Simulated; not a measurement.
in.yaml

```yaml
crystal:
  periodic: [false, false, false]
  atoms:
    - {symbol: Mo, position_ang: [0.000000, 0.000000, 0.000000]}
    - {symbol: N, position_ang: [0.000000, 0.000000, 1.833800]}
basis:
  gaussian: {orbitals: def2-TZVPP}
magnetization: {spin_polarized: false, initial_magnetization: 3}
correlation: {method: sc_nevpt2, electrons: outside_noble_gas, active_space: {window: {electrons: 11, orbitals: 10}, shells: [{species: Mo, l: s, shell: 5}, {species: Mo, l: d, shell: 4}, {species: "N", l: s, shell: 2}, {species: "N", l: p, shell: 2}]}}
```

```sh
$ dft run in.yaml --threads 1 --pin off --events-out ev --progress --plain --max-ram 4096MiB --backend cpu
```

The program prints:

```
1063 factors; integrals over basis functions are off by at most 1.4e-7 eV
mean field evaluation 1: about -3307.0875 eV, gradient 6.1e1 eV
mean field evaluation 2: about -3307.2301 eV, gradient 6.1e1 eV
mean field evaluation 4: about -3314.9130 eV, gradient 2.3e1 eV
mean field evaluation 8: about -3316.2967 eV, gradient 5.1e-1 eV
mean field evaluation 16: about -3316.3099 eV, gradient 1.2e-3 eV
mean field evaluation 32: about -3314.6524 eV, gradient 3.9e-4 eV
mean field evaluation 64: about -3315.0796 eV, gradient 2.0e-3 eV
mean field evaluation 96: about -3314.8747 eV, gradient 3.5e-1 eV
mean field evaluation 128: about -3310.5212 eV, gradient 2.3e1 eV
mean field evaluation 160: about -3315.7977 eV, gradient 4.0e0 eV
mean field evaluation 192: about -3313.3722 eV, gradient 3.1e0 eV
mean field evaluation 224: about -3314.8264 eV, gradient 1.3e-4 eV
mean field evaluation 256: about -3316.3097 eV, gradient 1.4e-1 eV
mean field evaluation 288: about -3314.6180 eV, gradient 1.5e0 eV
mean field evaluation 320: about -3314.6590 eV, gradient 1.7e-1 eV
mean field evaluation 352: about -3316.3076 eV, gradient 2.9e-1 eV
mean field -3316.30988779 eV, -121.8721405006 hartree, gradient 3.0e-6 eV, S^2 3.750000; 19 other end points of the search recorded, 0 dependent functions left out
reference -3316.30988779 eV, -121.8721405006 hartree; 12, 9 occupied and 75, 78 virtual orbitals, 1063 factors
state -3322.09511053 eV, -122.0847435150 hartree
state -3322.09511053 eV, -122.0847435150 hartree; corrected -3327.54857389 eV, -122.2851545969 hartree
Total energy: -3327.54857389 eV, -122.2851545969 hartree
Checks for a lower state left out: starts, orbital_swaps
```

Natural occupations: 1.9943 1.8984 1.8380 1.8380 1.0020 0.9998 0.9998 0.1646 0.1646 0.1006.

Ran on 1 thread of AMD EPYC 7R13, shared host: 18 s wall, 0.25 GiB peak host memory.
